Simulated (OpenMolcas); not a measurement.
# One shape, several levels: C6H12 (SMILES C=CC(C)CC)

We compute a comparison of 6 runs (HF/ANO-XS-MB, CASSCF(10,10)/ANO-XS-VDZ, CASSCF(2,2)/ANO-XS-VDZ, CASSCF(4,4)/ANO-XS-VDZ, CASSCF(6,6)/ANO-XS-VDZ, CASSCF(8,8)/ANO-XS-VDZ) of C6H12. 

The results are computed with OpenMolcas 26.06.

## 1. Starting point

C6H12 has 18 atoms, charge 0, and is taken as a singlet. As SMILES, `C=CC(C)CC`. The coordinates come from a GFN2-xTB relaxation. This is one conformer, not always the lowest.

Some bond lengths: C1–C2 1.319 Å, C2–C3 1.500 Å, C3–C4 1.529 Å, C3–C5 1.540 Å, C5–C6 1.524 Å, C1–H7 1.077 Å, C1–H8 1.078 Å, C2–H9 1.082 Å, C3–H10 1.096 Å, C4–H11 1.088 Å, C4–H12 1.088 Å, C4–H13 1.087 Å, C5–H14 1.093 Å, C5–H15 1.093 Å, C6–H16 1.088 Å, C6–H17 1.087 Å. Some angles: C1–C2–C3 124.3°, C2–C3–C4 110.3°, C2–C3–C5 111.0°, C4–C3–C5 112.0°, C3–C5–C6 114.8°, C1–C2–H9 120.1°, C3–C2–H9 115.6°, C2–C1–H7 122.2°, C2–C1–H8 121.7°, C2–C3–H10 108.3°.

## 2. The energy at HF/ANO-XS-MB (DKH2) (run 1)

struct.xyz

```xyz
18

C     -2.052850    -1.254590    -0.808830
C     -1.185890    -0.679600     0.002210
C      0.283770    -0.563960    -0.274440
C      1.090060    -1.027420     0.939240
C      0.653870     0.869340    -0.700700
C      0.394310     1.938340     0.354450
H     -3.103460    -1.312690    -0.578830
H     -1.746970    -1.694190    -1.744810
H     -1.520080    -0.252720     0.938450
H      0.527690    -1.217790    -1.120040
H      2.155340    -0.894770     0.762060
H      0.900630    -2.081440     1.131510
H      0.812550    -0.467210     1.828630
H      1.713470     0.884320    -0.968610
H      0.081690     1.113440    -1.599310
H      0.674630     2.914680    -0.035640
H      0.979540     1.754540     1.251610
H     -0.658300     1.971720     0.623060
```

step1.input

```
&GATEWAY
  COORD = struct.xyz
  BASIS = ANO-XS-MB
  GROUP = NoSym

&SEWARD
  RELATIVISTIC = R02E00

&SCF
  PRORBITALS = 0
```

Launch:

```bash
export MOLCAS_MEM=1860
pymolcas step1.input > step1.log
```

Log:

```text
--- Start Module: gateway ---
[...]
--- Stop Module: gateway /rc=_RC_ALL_IS_WELL_ ---
--- Start Module: seward ---
[...]
      Basis functions           42
--- Stop Module: seward /rc=_RC_ALL_IS_WELL_ ---
[...]
--- Start Module: scf ---
[...]
       Convergence after  10 Iterations
[...]
::    Total SCF energy                               -233.6027489680
[...]
      Total spin, S                                     0.0000000000
[...]
      Total electronic charge=   48.000000
      Total            charge=   -0.000000
[...]
      Dipole Moment (debye):
      Origin of the operator (angstrom)=   -0.1068   -0.0938   -0.0638
                   X=  2.9509E-01               Y=  1.0557E-01               Z= -6.0244E-02           Total=  3.1914E-01
      Quadrupole Moment (debye*angstrom):
[...]
--- Stop Module: scf /rc=_RC_ALL_IS_WELL_ ---
[...]
```

It took 2.4 s on 1 thread of Arm Neoverse V1, shared host; peak memory 0.38 GiB.

## 3. A single-point energy at CASSCF(10,10)/ANO-XS-VDZ (DKH2, RICD fitting) (run 2)

struct.xyz is that of step 2.

step2.input

```
&GATEWAY
  Coord=struct.xyz
  Basis=ANO-XS-MB
  Group=NoSym

&SEWARD
  Relativistic=R02E00

&RASSCF
  FileOrb=$CurrDir/step1.ScfOrb
  Spin=1
  Nactel=10 0 0
  Inactive=19
  Ras2=10
  OrbListing=Nothing
>>> COPY $Project.RunFile RUNFIL1
>>> COPY $Project.RasOrb INPORB

&GATEWAY
  Coord=struct.xyz
  Basis=ANO-XS-VDZ
  Group=NoSym
  RICD

&SEWARD
  Relativistic=R02E00
>>> COPY $Project.RunFile RUNFIL2

&EXPBAS

&RASSCF
  FileOrb=$Project.ExpOrb
  Spin=1
  Nactel=10 0 0
  Inactive=19
  Ras2=10
  OrbListing=Nothing
```

Launch:

```bash
export MOLCAS_MEM=1860
pymolcas step2.input > step2.log
```

Log:

```text
--- Start Module: gateway ---
[...]
--- Stop Module: gateway /rc=_RC_ALL_IS_WELL_ ---
[...]
      Basis functions           42
[...]
      Number of active orbitals                 10
[...]
      Spin quantum number                      0.0
[...]
      Active orbitals                           10
[...]
      Number of CSFs                         19404
[...]
      Number of root(s) required                 1
[...]
      Convergence after 16 iterations
[...]
      printout of CI-coefficients larger than  0.05 for root  1
      energy=    -233.704258
      conf/sym  1111111111     Coeff  Weight
             1  2222200000  -0.95663 0.91514
            27  2222020000   0.20463 0.04187
           209  2022202000   0.06967 0.00485
      Natural orbitals and occupation numbers for root  1
      sym 1:   1.985067   1.975816   1.978069   1.977125   1.909085   0.091719   0.022378   0.019792   0.020293   0.020657
      ************************************************************************************************************************
      *                                                    Final results                                                     *
[...]
::    RASSCF root number  1 Total energy:   -233.70425833
[...]
      Basis functions           78
[...]
--- Start Module: expbas ---
[...]
--- Stop Module: expbas /rc=_RC_ALL_IS_WELL_ ---
--- Start Module: rasscf ---
[...]
      Convergence after 11 iterations
[...]
      Natural orbitals and occupation numbers for root  1
      sym 1:   1.983441   1.975455   1.977404   1.976371   1.915692   0.085158   0.023061   0.020681   0.021255   0.021483
      ************************************************************************************************************************
      *                                                    Final results                                                     *
[...]
::    RASSCF root number  1 Total energy:   -234.28051392
[...]
      Total electronic charge=   48.000000
      Total            charge=   -0.000000
[...]
      Dipole Moment (debye):
      Origin of the operator (angstrom)=   -0.1068   -0.0938   -0.0638
                   X=  1.9391E-01               Y=  9.2101E-02               Z=  6.1500E-04           Total=  2.1467E-01
      Quadrupole Moment (debye*angstrom):
[...]
--- Stop Module: rasscf /rc=_RC_ALL_IS_WELL_ ---
[...]
```

Run time: 11 s. Hardware: 1 thread of Arm Neoverse V1, shared host; peak memory 0.38 GiB.

Runs 3 to 4 aren't shown in full; the table further down has their settings and results.

## 4. A single-point energy at CASSCF(6,6)/ANO-XS-VDZ (DKH2, RICD fitting) (run 5)

struct.xyz is that of step 3.

step2.input

```
* C6H12 CASSCF
>>> EXPORT MOLCAS_PRINT=2
&gateway
coord
struct.xyz
basis
ANO-XS-MB
group
NoSym
&seward
relativistic
R02E00
&rasscf
fileorb
$CurrDir/step1.ScfOrb
spin
1
nactel
6 0 0
inactive
21
ras2
6
orblisting
Nothing
>>> COPY $Project.RunFile RUNFIL1
>>> COPY $Project.RasOrb INPORB
&gateway
coord
struct.xyz
basis
ANO-XS-VDZ
group
NoSym
ricd
&seward
relativistic
R02E00
>>> COPY $Project.RunFile RUNFIL2
&expbas
&rasscf
fileorb
$Project.ExpOrb
spin
1
nactel
6 0 0
inactive
21
ras2
6
orblisting
Nothing
```

Launch:

```bash
export MOLCAS_MEM=1860
pymolcas step2.input > step2.log
```

Log:

```text
--- Start Module: gateway ---
[...]
--- Stop Module: gateway /rc=_RC_ALL_IS_WELL_ ---
[...]
      Basis functions           42
[...]
      Number of active orbitals                  6
[...]
      Spin quantum number                      0.0
[...]
      Active orbitals                            6
[...]
      Number of CSFs                           175
[...]
      Number of root(s) required                 1
[...]
      Convergence after 24 iterations
[...]
      printout of CI-coefficients larger than  0.05 for root  1
      energy=    -233.662022
      conf/sym  111111     Coeff  Weight
             1  222000  -0.96802 0.93705
            11  220200   0.20875 0.04358
            34  202002   0.05199 0.00270
      Natural orbitals and occupation numbers for root  1
      sym 1:   1.984143   1.979691   1.908526   0.091942   0.017216   0.018482
      ************************************************************************************************************************
      *                                                    Final results                                                     *
[...]
::    RASSCF root number  1 Total energy:   -233.66202157
[...]
      Basis functions           78
[...]
--- Start Module: expbas ---
[...]
--- Stop Module: expbas /rc=_RC_ALL_IS_WELL_ ---
--- Start Module: rasscf ---
[...]
      Convergence after 11 iterations
[...]
      Natural orbitals and occupation numbers for root  1
      sym 1:   1.982469   1.978536   1.915540   0.084995   0.018784   0.019676
      ************************************************************************************************************************
      *                                                    Final results                                                     *
[...]
::    RASSCF root number  1 Total energy:   -234.23000585
[...]
      Total electronic charge=   48.000000
      Total            charge=   -0.000000
[...]
      Dipole Moment (debye):
      Origin of the operator (angstrom)=   -0.1068   -0.0938   -0.0638
                   X=  1.6653E-01               Y=  9.0640E-02               Z= -3.2812E-02           Total=  1.9242E-01
      Quadrupole Moment (debye*angstrom):
[...]
--- Stop Module: rasscf /rc=_RC_ALL_IS_WELL_ ---
[...]
```

Wall time 7.2 s (1 thread of Arm Neoverse V1, shared host); peak memory 0.38 GiB.

## 5. The energy at CASSCF(8,8)/ANO-XS-VDZ (DKH2, RICD fitting) (run 6)

struct.xyz is that of step 4.

step2.input

```
&GATEWAY
Coord = struct.xyz
Basis = ANO-XS-MB
Group = NoSym
&SEWARD
Relativistic = R02E00
&RASSCF
FileOrb = $CurrDir/step1.ScfOrb
Spin = 1
Nactel = 8 0 0
Inactive = 20
Ras2 = 8
OrbListing = Nothing
>>> COPY $Project.RunFile RUNFIL1
>>> COPY $Project.RasOrb INPORB
&GATEWAY
Coord = struct.xyz
Basis = ANO-XS-VDZ
Group = NoSym
RICD
&SEWARD
Relativistic = R02E00
>>> COPY $Project.RunFile RUNFIL2
&EXPBAS
&RASSCF
FileOrb = $Project.ExpOrb
Spin = 1
Nactel = 8 0 0
Inactive = 20
Ras2 = 8
OrbListing = Nothing
```

Launch:

```bash
export MOLCAS_MEM=1860
pymolcas step2.input > step2.log
```

Log:

```text
--- Start Module: gateway ---
[...]
--- Stop Module: gateway /rc=_RC_ALL_IS_WELL_ ---
[...]
      Basis functions           42
[...]
      Number of active orbitals                  8
[...]
      Spin quantum number                      0.0
[...]
      Active orbitals                            8
[...]
      Number of CSFs                          1764
[...]
      Number of root(s) required                 1
[...]
      Convergence after 35 iterations
[...]
      printout of CI-coefficients larger than  0.05 for root  1
      energy=    -233.681620
      conf/sym  11111111     Coeff  Weight
             1  22220000  -0.96268 0.92675
            18  22202000   0.20635 0.04258
            67  22020002   0.05070 0.00257
           110  02220200   0.07161 0.00513
      Natural orbitals and occupation numbers for root  1
      sym 1:   1.977286   1.985299   1.978592   1.909132   0.091409   0.020533   0.019253   0.018497
      ************************************************************************************************************************
      *                                                    Final results                                                     *
[...]
::    RASSCF root number  1 Total energy:   -233.68161995
[...]
      Basis functions           78
[...]
--- Start Module: expbas ---
[...]
--- Stop Module: expbas /rc=_RC_ALL_IS_WELL_ ---
--- Start Module: rasscf ---
[...]
      Convergence after 10 iterations
[...]
      Natural orbitals and occupation numbers for root  1
      sym 1:   1.976600   1.983294   1.977604   1.915873   0.084718   0.021621   0.020356   0.019933
      ************************************************************************************************************************
      *                                                    Final results                                                     *
[...]
::    RASSCF root number  1 Total energy:   -234.25339342
[...]
      Total electronic charge=   48.000000
      Total            charge=   -0.000000
[...]
      Dipole Moment (debye):
      Origin of the operator (angstrom)=   -0.1068   -0.0938   -0.0638
                   X=  1.6125E-01               Y=  9.6379E-02               Z= -4.5013E-02           Total=  1.9318E-01
      Quadrupole Moment (debye*angstrom):
[...]
--- Stop Module: rasscf /rc=_RC_ALL_IS_WELL_ ---
[...]
```

Wall time 8.1 s (1 thread of Arm Neoverse V1, shared host); peak memory 0.38 GiB.

## 6. The series

```tsv
run	level	integral approximation	active rule	inactive	energy (Eh)	dipole moment (D) of the reference	wall time
1	HF/ANO-XS-MB (DKH2)	none	–	–	-233.602749	0.32	2.4 s
2	CASSCF(10,10)/ANO-XS-VDZ (DKH2, RICD fitting)	RICD	frontier window	19	-234.280514	0.21	11 s
3	CASSCF(2,2)/ANO-XS-VDZ (DKH2, RICD fitting)	RICD	frontier window	23	-234.193605	0.19	5.7 s
4	CASSCF(4,4)/ANO-XS-VDZ (DKH2, RICD fitting)	RICD	frontier window	22	-234.210715	0.18	6.3 s
5	CASSCF(6,6)/ANO-XS-VDZ (DKH2, RICD fitting)	RICD	frontier window	21	-234.230006	0.19	7.2 s
6	CASSCF(8,8)/ANO-XS-VDZ (DKH2, RICD fitting)	RICD	frontier window	20	-234.253393	0.19	8.1 s
```

## 7. Summary of results

| quantity | value |
| --- | --- |
| run 6, CASSCF(8,8)/ANO-XS-VDZ: total energy | -234.25339 Eh |
| run 6, CASSCF(8,8)/ANO-XS-VDZ: dipole moment (CASSCF density) | 0.19 D |

The dipole moment runs from 0.18 D (CASSCF(4,4)/ANO-XS-VDZ) to 0.32 D (HF/ANO-XS-MB). The two ends differ in method and basis. All runs together took 41 s, the longest 11 s.
